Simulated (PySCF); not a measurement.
Isomers of C6H4, mass 76.031 u with the commonest isotopes. Method used: PySCF, PBE0-D3(BJ)/def2-SVP geometry optimisation, gas phase. One conformer each, none proved a minimum here; rigid rotors.

Problem. Order these by rotational constant B, largest first.
A. `C#CC=C1C=C1`
B. `C#CC(=C)C#C`
C. `C#CC1=CC1=C`
D. `C#CC#CC=C`
E. `C#CC=C=C=C`
F. `C#C/C=C/C#C`
G. `C#C/C=C\C#C`

Solution. B (2840 MHz), G (2531 MHz), C (2248 MHz), A (2066 MHz), E (1519 MHz), F (1446 MHz), D (1354 MHz).

Problem. Order these by radius of gyration √(Σ m r²/M), smallest first.
A. `C#CC(=C)C#C`
B. `C#CC=C=C=C`
C. `C#CC#CC=C`
D. `C1=CC1=CC#C`
E. `C#C/C=C\C#C`

Solution. A (1.847 Å), E (1.888 Å), D (1.910 Å), B (2.173 Å), C (2.252 Å).

Problem. Order these by dipole moment, largest first.
A. `C1(=CC1=C)C#C`
B. `C#C/C=C\C#C`
C. `C#CC#CC=C`
D. `C#CC=C=C=C`
E. `C(C#C)(C#C)=C`
F. `C#CC=C1C=C1`

Solution. F (3.42 D), A (1.81 D), C (0.75 D), D (0.51 D), E (0.35 D), B (0.09 D).

| SMILES | point group | Ia (u·Å²) | Ib (u·Å²) | Ic (u·Å²) | κ | μa (D) | μb (D) | μc (D) |
| --- | --- | --- | --- | --- | --- | --- | --- | --- |
| C#CC=C1C=C1 | Cs | 32.93 | 244.58 | 277.51 | -0.96 | 3.33 | 0.77 | 0.00 |
| C#CC#CC=C | Cs | 12.33 | 373.34 | 385.67 | -1.00 | 0.74 | 0.08 | 0.00 |
| C#CC(=C)C#C | C2v | 81.52 | 177.97 | 259.48 | -0.58 | 0.00 | 0.35 | 0.00 |
| C#C/C=C\C#C | C2v | 71.24 | 199.66 | 270.90 | -0.75 | 0.00 | 0.09 | 0.00 |
| C#CC=C=C=C | Cs | 26.28 | 332.69 | 358.98 | -0.99 | 0.51 | 0.05 | 0.00 |
| C#C/C=C/C#C | C2h | 10.77 | 349.48 | 360.25 | -1.00 | 0.00 | 0.00 | 0.00 |
| C#CC1=CC1=C | Cs | 45.79 | 224.85 | 270.64 | -0.92 | 1.40 | 1.15 | 0.00 |

Timing: 7 timed runs behind this (PBE0-D3(BJ)/def2-SVP geometry optimisation; inputs of 10 atoms) took 12 to 28 s of wall time each (median 17 s), on one thread of various Arm Neoverse and Intel Xeon processors (where recorded). Some hosts were shared with other jobs, which can slow a run.
